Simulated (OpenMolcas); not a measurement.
# CH3NaS (SMILES C[S][Na]) at MP2/MINI, part 2 of 2

OpenMolcas 26.06. Earlier steps stand in the parts before.

## 3. The distorted shape at the same level

run.input reads:

```
>>> EXPORT MOLCAS_PRINT=2

&GATEWAY
  BasLib=$CurrDir
  Coord
  6
  angstrom
  C       -0.413400      -0.104589      -0.720442
  S       -0.169200      -1.658689       0.198558
  Na       2.035000      -1.519289       1.322958
  H       -1.386000      -0.143589      -1.215442
  H        0.344600       0.040411      -1.493542
  H       -0.412500       1.204300       0.265200
  Basis=MINI
  Group=NoSym

&SEWARD

&SCF
  PrOrbitals=1 1

&MBPT2
  Frozen=7
  Grdt

&ALASKA
```

The basis set MINI is read from a file made from the Basis Set Exchange's data (not shown).

On the command line:

```sh
$ export MOLCAS_MEM=1860
$ pymolcas run.input > run.log
```

Log:

```text
--- Start Module: gateway ---

                                              &GATEWAY

                       available to each process: 1.9 GB of memory, 1 thread

 Basis Set     1 Label: C.MINI
 Basis set is read from library:.
 basistype.tbl is not found

 Basis Set     2 Label: S.MINI
 Basis set is read from library:.
 basistype.tbl is not found

 Basis Set     3 Label: NA.MINI
 Basis set is read from library:.
 basistype.tbl is not found

 Basis Set     4 Label: H.MINI
 Basis set is read from library:.
 basistype.tbl is not found

++    Symmetry information:
      ---------------------

                    Character Table for C1

                             E
                    a        1  x, y, xy, Rz, z, xz, Ry, yz, Rx, I
--

++    Basis set information:
      ----------------------

      Basis set label: C.MINI.........

      Electronic valence basis set:
      ------------------
      Associated Effective Charge   6.000000 au
      Associated Actual Charge      6.000000 au
      Nuclear Model: Point charge

      Shell  nPrim  nBasis  Cartesian Spherical Contaminant
         s       6       2        X
         p       3       1        X

      Basis set label: S.MINI.........

      Electronic valence basis set:
      ------------------
      Associated Effective Charge  16.000000 au
      Associated Actual Charge     16.000000 au
      Nuclear Model: Point charge

      Shell  nPrim  nBasis  Cartesian Spherical Contaminant
         s       9       3        X
         p       6       2        X

      Basis set label: NA.MINI.........

      Electronic valence basis set:
      ------------------
      Associated Effective Charge  11.000000 au
      Associated Actual Charge     11.000000 au
      Nuclear Model: Point charge

      Shell  nPrim  nBasis  Cartesian Spherical Contaminant
         s       9       3        X
         p       3       1        X

      Basis set label: H.MINI.........

      Electronic valence basis set:
      ------------------
      Associated Effective Charge   1.000000 au
      Associated Actual Charge      1.000000 au
      Nuclear Model: Point charge

      Shell  nPrim  nBasis  Cartesian Spherical Contaminant
         s       3       1        X
--

++    Molecular structure info:
      -------------------------

                    ************************************************
                    **** Cartesian Coordinates / bohr, angstrom ****
                    ************************************************

     Center  Label                x              y              z                     x              y              z
        1      C1              -0.781213      -0.197645      -1.361438             -0.413400      -0.104589      -0.720442
        2      S2              -0.319742      -3.134468       0.375220             -0.169200      -1.658689       0.198558
        3      NA3              3.845593      -2.871040       2.500028              2.035000      -1.519289       1.322958
        4      H4              -2.619160      -0.271344      -2.296853             -1.386000      -0.143589      -1.215442
        5      H5               0.651200       0.076366      -2.822385              0.344600       0.040411      -1.493542
        6      H6              -0.779512       2.275797       0.501155             -0.412500       1.204300       0.265200

                    ***************************************
                    *    InterNuclear Distances / bohr    *
                    ***************************************

               1 C1            2 S2            3 NA3           4 H4            5 H5            6 H6
    1 C1       0.000000
    2 S2       3.442945        0.000000
    3 NA3      6.592821        4.683398        0.000000
    4 H4       2.063609        4.541451        8.459404        0.000000
    5 H5       2.064280        4.634313        6.871640        3.330517        0.000000
    6 H6       3.096316        5.431226        7.202570        4.207265        4.234425        0.000000

                    *******************************************
                    *    InterNuclear Distances / angstrom    *
                    *******************************************

               1 C1            2 S2            3 NA3           4 H4            5 H5            6 H6
    1 C1       0.000000
    2 S2       1.821928        0.000000
    3 NA3      3.488771        2.478347        0.000000
    4 H4       1.092015        2.403232        4.476524        0.000000
    5 H5       1.092370        2.452373        3.636315        1.762434        0.000000
    6 H6       1.638500        2.874081        3.811436        2.226389        2.240761        0.000000

                    **************************************
                    *    Valence Bond Angles / degree    *
                    **************************************
                          Atom centers                 Phi
                      4 H4       1 C1       5 H5       107.58
--

            Nuclear Potential Energy             98.34942455 au

--- Stop Module: gateway /rc=_RC_ALL_IS_WELL_ ---

--- Start Module: seward ---

                                              &SEWARD

                       available to each process: 1.9 GB of memory, 1 thread

[... 43 lines left out ...]
      Nuclear repulsion energy =   98.34942455
[... 40 lines left out ...]
++ Convergence information
                                   SCF        iterations: Energy and convergence statistics
[... 14 lines left out ...]
       Convergence after  10 Iterations
[... 3 lines left out ...]
 *                                             SCF/KS-DFT Program, Final results                                             *
 *                                                       Final Results                                                       *
[... 61 lines left out ...]
      Dipole Moment (debye):
[... 9 lines left out ...]
--

--- Stop Module: scf /rc=_RC_ALL_IS_WELL_ ---

--- Start Module: mbpt2 ---

                                               &MBPT2

                       available to each process: 1.9 GB of memory, 1 thread

WARNING!
Default frozen orbitals as non valence orbitals is overwritten by user input.
Default values:   8

      Cartesian coordinates in angstrom:
      -----------------------------------------------------
      No.  Label        X            Y            Z
      -----------------------------------------------------
       1   C1        -0.41340000  -0.10458900  -0.72044200
       2   S2        -0.16920000  -1.65868900   0.19855800
       3   NA3        2.03500000  -1.51928900   1.32295800
       4   H4        -1.38600000  -0.14358900  -1.21544200
       5   H5         0.34460000   0.04041100  -1.49354200
       6   H6        -0.41250000   1.20430000   0.26520000
      -----------------------------------------------------
      Nuclear repulsion energy =   98.34942455

      Contents of RUNFILE file:
      -------------------------

      Symmetry species                           1
                                                 a
      Number of basis functions                 23
      Frozen occupied orbitals                   7
      Active occupied orbitals                  11
      Active external orbitals                   5
      Deleted external orbitals                  0

      Reference numbers of frozen occupied orbitals according to the original input sequence
      symmetry species 1                        1  2  3  4  5  6  7

      Energies of the active occupied orbitals

      symmetry species 1                    -2.815195     -1.510679     -1.510429     -1.509468     -0.941563
                                            -0.736251     -0.544644     -0.449060     -0.398043     -0.260323
                                            -0.248903

      Energies of the active external orbitals

      symmetry species 1                     0.025771      0.228056      0.384724      0.541542      0.550494

      ********************************************************************************************************
      *                                               Results                                                *
      ********************************************************************************************************

 Conventional algorithm used...

       SCF energy                           =     -595.6456844913 a.u.
       Second-order correlation energy      =       -0.0786711098 a.u.

       Total energy                         =     -595.7243556011 a.u.
       Reference weight ( Cref**2 )         =        0.95374

::    Total MBPT2 energy                             -595.7243556011

++    Molecular properties:
      ---------------------

      Charge (e):
                      =   -0.0000
      Dipole Moment (debye):
      Origin of the operator (angstrom)=    0.4994   -1.2589    0.3666
                   X=  8.0823E+00               Y= -2.0783E-01               Z=  4.0010E+00           Total=  9.0208E+00
      Quadrupole Moment (debye*angstrom):
      Origin of the operator (angstrom)=    0.4994   -1.2589    0.3666
                  XX= -2.1440E+01              XY= -1.7940E+00              XZ=  5.9907E+00              YY= -3.1447E+01
                  YZ= -8.0049E-01              ZZ= -2.5635E+01
      In traceless form (debye*angstrom)
                  XX=  7.1009E+00              XY= -2.6909E+00              XZ=  8.9860E+00              YY= -7.9093E+00
                  YZ= -1.2007E+00              ZZ=  8.0842E-01
--

       Zeroth-order energy (E0)             =     -264.4657460627 a.u.

       Shanks-type energy S1(E)             =     -595.7243742937 a.u.

       Data processing and timing information:

       Section                                              time(sec)
                                                          CPU  Elapsed

      Input data processing                              0.03      0.04
      Transformation of integrals                        0.01      0.01
      MBPT2 calculations (BJAI)                          0.08      0.08
      Total MBPT2 calculations                           0.12      0.13

--- Stop Module: mbpt2 /rc=_RC_ALL_IS_WELL_ ---

--- Start Module: alaska ---

                                              &ALASKA

                       available to each process: 1.9 GB of memory, 1 thread

                     Threshold for contributions to the gradient: 1.000E-07

                    ********************************************
                    * Symmetry Adapted Cartesian Displacements *
                    ********************************************

           Irreducible representation : a
           Basis function(s) of irrep: x, y, xy, Rz, z, xz, Ry, yz, Rx, I

 Basis Label        Type   Center Phase
   1   C1           x         1     1
   2   C1           y         1     1
   3   C1           z         1     1
   4   S2           x         2     1
   5   S2           y         2     1
   6   S2           z         2     1
   7   NA3          x         3     1
   8   NA3          y         3     1
   9   NA3          z         3     1
  10   H4           x         4     1
  11   H4           y         4     1
  12   H4           z         4     1
  13   H5           x         5     1
  14   H5           y         5     1
  15   H5           z         5     1
  16   H6           x         6     1
  17   H6           y         6     1
  18   H6           z         6     1

                     No automatic utilization of translational and rotational invariance of the energy is employed.

 Conventional ERI gradients!

 **************************************************
 *              Molecular gradients               *
 **************************************************

  Irreducible representation: a
 ------------------------------------------------------------------------------------------
                              X                       Y                       Z
 ------------------------------------------------------------------------------------------
  C1               -1.52338753197192E-02   -7.66894105748506E-02   -1.24565802751204E-01
  S2                1.95615000642135E-05    5.12738702304132E-02   -2.61597631486992E-02
  NA3              -5.60803313960889E-03   -1.35099253282400E-03   -2.15311404215335E-03
  H4                7.71759420879734E-02   -7.91463686595339E-03    3.72648743470132E-02
  H5               -5.78247651883199E-02   -2.44456990090914E-02    5.85266750246825E-02
  H6                1.47117005959960E-03    5.91268687523163E-02    5.70871305703664E-02
 ------------------------------------------------------------------------------------------

--- Stop Module: alaska /rc=_RC_ALL_IS_WELL_ ---

.##################.
.# Happy landing! #.
.##################.

    Timing: Wall=1.89 User=1.48 System=0.41
```

It took 2.2 s on 1 thread of Arm Neoverse V1, shared host; peak memory 0.37 GiB.

## 4. Outcome

This closing draws on all 2 parts.

At MP2/MINI, 7 core orbitals frozen:

```
                                                         quantity          value
                                        first shape: total energy  -595.76522 Eh
                  first shape: dipole moment (mean-field density)         9.44 D
                 first shape: HOMO energy (Hartree–Fock orbitals)       -6.90 eV
                 first shape: LUMO energy (Hartree–Fock orbitals)        0.75 eV
               first shape: HOMO–LUMO gap (Hartree–Fock orbitals)        7.65 eV
         first shape: correlation energy (7 core orbitals frozen)      -62.6 mEh
                            first shape: largest force on an atom     4.124 eV/Å
                                    distorted shape: total energy  -595.72436 Eh
              distorted shape: dipole moment (mean-field density)         9.65 D
             distorted shape: HOMO energy (Hartree–Fock orbitals)       -6.77 eV
             distorted shape: LUMO energy (Hartree–Fock orbitals)        0.70 eV
           distorted shape: HOMO–LUMO gap (Hartree–Fock orbitals)        7.47 eV
     distorted shape: correlation energy (7 core orbitals frozen)      -78.7 mEh
                        distorted shape: largest force on an atom     7.563 eV/Å
energy change with the C1–H6 bond stretched from 1.092 to 1.638 Å       1.112 eV
```

One bond (distorted shape) is far stretched, which a spin-restricted single reference describes badly; perturbation theory on it can break down and give far too much correlation. With the C1–H6 bond stretched from 1.092 to 1.638 Å the energy rises by 1.11 eV (26 kcal/mol). The first shape isn't relaxed at this level, so the change isn't measured from a minimum. A restricted reference can't describe the breaking bond well at this length. The minimal basis adds a large error of its own. The largest force (first shape) is 4.12 eV/Å: the shape isn't a stationary point for this species at this level. Mulliken charges (first shape) of the mean-field density run from -0.77 on C1 to +0.79 on Na3; they depend strongly on the basis.
